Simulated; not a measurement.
Reaction (hydrogenolysis of a C–C bond): `C/C=C/C(F)F` + H₂ → `C=CC(F)F` + CH₄

Computed with an electronic-structure code on PBE0-D4/def2-TZVP structures; ΔE is electronic, products minus reactants. CCSD(T)/CBS is the MP2 limit (def2-TZVPP, def2-QZVPP) plus CCSD(T) − MP2 in def2-TZVPP, frozen cores. This one scheme is used for every species. DFT in def2-TZVPP. HSE06 is defined as in plane-wave codes. Each species was taken in one conformer, which may not be the lowest.

```csv
level,ΔE (kJ/mol),difference from CCSD(T)/CBS
r2SCANh-D4,-53.5,1.5
r2SCAN0-D4,-54.6,0.4
BHLYP-D4,-59.8,-4.8
CAM-B3LYP-D4,-57.3,-2.3
B2PLYP,-59.2,-4.2
r2SCAN,-54.0,1.0
PBE0,-56.4,-1.4
r2SCAN0,-56.1,-1.1
HSE06,-56.2,-1.2
BHLYP,-64.6,-9.6
CAM-B3LYP,-61.0,-6.0
RPA@PBE/def2-TZVPP,-54.9,0.1
CCSD/def2-TZVPP,-59.4,-4.4
HF/def2-QZVPP,-72.1,-17.1
MP2/def2-QZVPP,-51.0,4.0
CCSD/CBS(def2),-58.5,-3.5
CCSD(T)/CBS,-55.0,0
```

Largest T1 diagnostic among the species: 0.012.

Leaving LDA and LC-ωPBE aside and taking each functional with its dispersion term where it has one, the values, not all of them listed here, spread over 13.7 kJ/mol, from BHLYP-D4 to revPBE-D4. LDA lies +9.9 kJ/mol from PBE without D4. In def2-TZVPP, CCSD(T) changes the Hartree–Fock value by +16.4 kJ/mol (the triples alone add +3.5 kJ/mol) and MP2 changes it by +20.7 kJ/mol. The D4 term adds +6.5 kJ/mol with B3LYP and +3.6 kJ/mol with PBE0; it sums over pairs of atoms, weighted by their polarisabilities, and B3LYP, whose exchange is more repulsive, gets the larger term.

B3LYP here is the variant with VWN-RPA as its local correlation; programs differ in this.

CCSD(T)/CBS has its own doubt, a few kJ/mol and more with outer-core shells, so smaller differences from it don't rank the levels.

Wall-clock times of runs on species here (2 to 12 atoms): revPBE-D4/def2-TZVPP single point (4 runs), 0.1 to 2.1 s each on 2 to 4 threads; CAM-B3LYP-D4/def2-TZVPP single point (4 runs), 0.1 to 3.5 s each on 2 to 4 threads; LC-wPBE/def2-TZVPP single point, 2.8 s on 4 threads; PBE0-D4/def2-TZVP vibrational analysis (4 runs), 0.15 s to 2.9 min each on 2 to 4 threads. The processor was Arm Neoverse V1 (where recorded). Some hosts were shared with other jobs. The program was a development build.
